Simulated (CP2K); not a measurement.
**C2H6O3 (SMILES OCOCO) at PM3**

What is the vertical electron affinity of C2H6O3 at PM3? 

Program for the calculation: CP2K 2026.2.

2 further runs of the same task are left out: 1 that didn't finish, 1 set aside as unsound or not needed.

## Step 1: The structure to begin with

The species is C2H6O3 (11 atoms), meant as a singlet with charge 0. SMILES: `OCOCO`. The shape is that of a GFN2-xTB optimisation. This is one conformer, not always the lowest.

Bond lengths: O1–C2 1.387 Å, C2–O3 1.409 Å, O3–C4 1.402 Å, C4–O5 1.391 Å, O1–H6 0.965 Å, C2–H7 1.092 Å, C2–H8 1.104 Å, C4–H9 1.099 Å, C4–H10 1.098 Å, O5–H11 0.965 Å. Some angles: O1–C2–O3 114.0°, C2–O3–C4 115.2°, O3–C4–O5 113.2°, O1–C2–H7 106.5°, O1–C2–H8 111.2°, O3–C2–H7 105.3°, O3–C2–H8 109.6°, C2–O1–H6 110.0°, O3–C4–H9 112.1°, O3–C4–H10 104.7°.

## Step 2: The energy at PM3

run.inp

```
&GLOBAL
   PROJECT run
   RUN_TYPE ENERGY
   PRINT_LEVEL MEDIUM
&END GLOBAL

&FORCE_EVAL
   METHOD QUICKSTEP
   &DFT
      CHARGE 0
      MULTIPLICITY 1
      &QS
         METHOD PM3
         EPS_DEFAULT 1.0E-10
         &SE
            &COULOMB
               CUTOFF [angstrom] 50
               RC_RANGE [angstrom] 0
            &END COULOMB
            &EXCHANGE
               CUTOFF [angstrom] 50
               RC_RANGE [angstrom] 0
            &END EXCHANGE
         &END SE
      &END QS
      &POISSON
         PERIODIC NONE
         POISSON_SOLVER ANALYTIC
      &END POISSON
      &SCF
         SCF_GUESS ATOMIC
         EPS_SCF 1.0E-07
         MAX_SCF 150
         ADDED_MOS 2
         &DIAGONALIZATION
            ALGORITHM STANDARD
         &END DIAGONALIZATION
         &MIXING
            METHOD DIRECT_P_MIXING
            ALPHA 0.4
         &END MIXING
      &END SCF
      &PRINT
         &MOMENTS
            PERIODIC F
            REFERENCE COM
            MAX_MOMENT 1
         &END MOMENTS
         &MO ON
            ENERGIES T
            OCCUPATION_NUMBERS T
            NDIGITS 6
            &EACH
               QS_SCF 0
            &END EACH
            ADD_LAST NUMERIC
         &END MO
         &HIRSHFELD OFF
         &END HIRSHFELD
      &END PRINT
   &END DFT
   &SUBSYS
      &CELL
         ABC [angstrom] 11.5 11.1 11.3
         PERIODIC NONE
      &END CELL
      &COORD
         O      3.987400     5.909540     7.279655
         C      4.676190     4.921010     6.592045
         O      6.062170     5.154020     6.487845
         C      6.434120     6.136930     5.560135
         O      6.136040     5.790080     4.246225
         H      3.992300     6.729400     6.771165
         H      4.581310     4.008410     7.184505
         H      4.250810     4.765930     5.584965
         H      5.919360     7.091590     5.739505
         H      7.512600     6.274440     5.716915
         H      6.600220     4.974390     4.020345
      &END COORD
   &END SUBSYS
&END FORCE_EVAL
```

Started as:

```
$ OMP_NUM_THREADS=1 cp2k.psmp -i run.inp > run.out 2>&1
```

Standard output:

```text
CP2K| version string:                                       CP2K version 2026.2
[...]
 GLOBAL| Method name                                                        CP2K
[...]
 GLOBAL| Run type                                                         ENERGY
[...]
                             - Atoms:                                         11
[...]
                             - Spherical basis functions:                     26
[...]
 Number of electrons:                                                         32
[...]
     1 P_Mix/Diag. 0.40E+00    0.0     0.76372299       -36.5317279898 -3.65E+01
[...]
    18 DIIS/Diag.  0.83E-07    0.0     0.00000008       -44.5070201813 -2.70E-13
  *** SCF run converged in    18 steps ***
  Core-core repulsion energy [eV]:                           2720.79316495638977
  Core Hamiltonian energy [eV]:                             -1950.86297132155778
  Two-electron integral energy [eV]:                        -3962.05560820044002
  Electronic energy [eV]:                                   -3931.89077542177756
  Total energy [eV]:                                        -1211.09761046538824
  Atomic reference energy [eV]:                              1205.05166759240797
  Heat of formation [kcal/mol]:                              -139.42276585773212
[...]
 SE_DIPOLE| Moment [Debye]         -0.60390421      -0.03894177       1.21179340
 SE_DIPOLE| Derivative [a.u.]       0.00000000       0.00000000       0.00000000
 ENERGY| Total FORCE_EVAL ( QS ) energy [hartree]            -44.507020181319703
[...]
```

Wall time 0.29 s (1 thread of Arm Neoverse V1, shared host).

## Step 3: The doublet anion

run.inp

```
&force_eval
    method QS
    &dft
        charge -1
        multiplicity 2
        lsd T
        &qs
            method PM3
            eps_default 1.0E-10
            &se
                &coulomb
                    cutoff [angstrom] 50
                    rc_range [angstrom] 0
                &end coulomb
                &exchange
                    cutoff [angstrom] 50
                    rc_range [angstrom] 0
                &end exchange
            &end se
        &end qs
        # cluster boundary conditions
        &poisson
            periodic NONE
            poisson_solver ANALYTIC
        &end poisson
        # self-consistent field
        &scf
            scf_guess ATOMIC
            eps_scf 1.0E-07
            max_scf 150
            added_mos 4
            &diagonalization
                algorithm STANDARD
            &end diagonalization
            &mixing
                method DIRECT_P_MIXING
                alpha 0.4
            &end mixing
        &end scf
        &print
            &moments
                periodic F
                reference COM
                max_moment 1
            &end moments
            &mo ON
                energies T
                occupation_numbers T
                ndigits 6
                &each
                    qs_scf 0
                &end each
                add_last NUMERIC
            &end mo
            &hirshfeld OFF
            &end hirshfeld
        &end print
    &end dft
    &subsys
        &cell
            abc 11.5 11.1 11.3
            periodic NONE
        &end cell
        &coord
            O      3.987400     5.909540     7.279655
            C      4.676190     4.921010     6.592045
            O      6.062170     5.154020     6.487845
            C      6.434120     6.136930     5.560135
            O      6.136040     5.790080     4.246225
            H      3.992300     6.729400     6.771165
            H      4.581310     4.008410     7.184505
            H      4.250810     4.765930     5.584965
            H      5.919360     7.091590     5.739505
            H      7.512600     6.274440     5.716915
            H      6.600220     4.974390     4.020345
        &end coord
    &end subsys
&end force_eval

&global
    project run
    run_type ENERGY
    print_level MEDIUM
&end global
```

Started as:

```
$ OMP_NUM_THREADS=1 cp2k.psmp -i run.inp -o run.out
```

Standard output:

```text
CP2K| version string:                                       CP2K version 2026.2
[...]
 GLOBAL| Method name                                                        CP2K
[...]
 GLOBAL| Run type                                                         ENERGY
[...]
                             - Atoms:                                         11
[...]
                             - Spherical basis functions:                     26
[...]
 Number of electrons:                                                         17
[...]
     1 P_Mix/Diag. 0.40E+00    0.0     0.38650864       -36.8114726962 -3.68E+01
[...]
    38 DIIS/Diag.  0.84E-07    0.0     0.00000007       -44.4274629070 -6.39E-13
  *** SCF run converged in    38 steps ***
  Core-core repulsion energy [eV]:                           2720.79316495638977
  Core Hamiltonian energy [eV]:                             -1980.10721374402260
  Two-electron integral energy [eV]:                        -3899.23739629744841
  Electronic energy [eV]:                                   -3929.72591189274681
  Total energy [eV]:                                        -1208.93274693635749
  Atomic reference energy [eV]:                              1205.05166759240797
  Heat of formation [kcal/mol]:                               -89.49982294159773
[...]
 SE_DIPOLE| Moment [Debye]          1.00523669      -0.51965516       1.65474388
 SE_DIPOLE| Derivative [a.u.]       0.00000000       0.00000000       0.00000000
 ENERGY| Total FORCE_EVAL ( QS ) energy [hartree]            -44.427462907039100
[...]
```

Run time: 0.36 s. Hardware: 1 thread of Arm Neoverse V1, shared host.

## Step 4: Summary of results

Level: PM3.

```
                                         quantity            value
                     singlet C2H6O3: total energy     -44.50702 Eh
                    singlet C2H6O3: dipole moment           1.35 D
                      singlet C2H6O3: HOMO energy        -11.30 eV
                      singlet C2H6O3: LUMO energy          2.60 eV
                    singlet C2H6O3: HOMO–LUMO gap         13.89 eV
                singlet C2H6O3: heat of formation  -139.4 kcal/mol
                      doublet anion: total energy     -44.42746 Eh
doublet anion: HOMO energy (highest over α and β)          1.71 eV
 doublet anion: LUMO energy (lowest over α and β)          8.91 eV
                 doublet anion: heat of formation   -89.5 kcal/mol
vertical electron affinity (to the doublet anion)        -2.165 eV
```

**Reading.** The anion lies 2.16 eV (209 kJ/mol) above the neutral: the electron isn't bound at this level. The HOMO (doublet anion) lies at positive energy, 1.71 eV: the electron is unbound at this level or held by a compact basis; values depend on the basis.
